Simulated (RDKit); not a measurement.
Constitutional and geometric isomers with formula C2H7N. All species are isolated molecules in the gas phase. One relaxed conformer stands for each flexible species; it need not be the lowest. Strings in code marks are SMILES.

Quantity: electronic energy of isomers of C2H7N relative to `CCN` (C–C–N–H torsion 59°), in kJ/mol. Force-field values (RDKit) are differences of steric energies, which aren't made for comparing isomers with other bonds.

Species formed or compared: `CNC` (neutral, multiplicity 1), with this geometry (Å):

```xyz
10

C      1.1771     0.2599     0.0721
N      0.1133    -0.6902    -0.2560
C     -1.1842    -0.1640     0.1700
H      2.1523    -0.1507    -0.2644
H      1.2308     0.4156     1.1713
H      1.0108     1.2350    -0.4372
H      0.0886    -0.7930    -1.2976
H     -1.9799    -0.8924    -0.0932
H     -1.4082     0.8008    -0.3370
H     -1.2004    -0.0209     1.2720
```

Q: What is the computed electronic energy of isomers of C2H7N relative to `CCN` (C–C–N–H torsion 59°) (UFF, relaxed from the DFT geometry (RDKit))?

A: 4.65 kJ/mol.
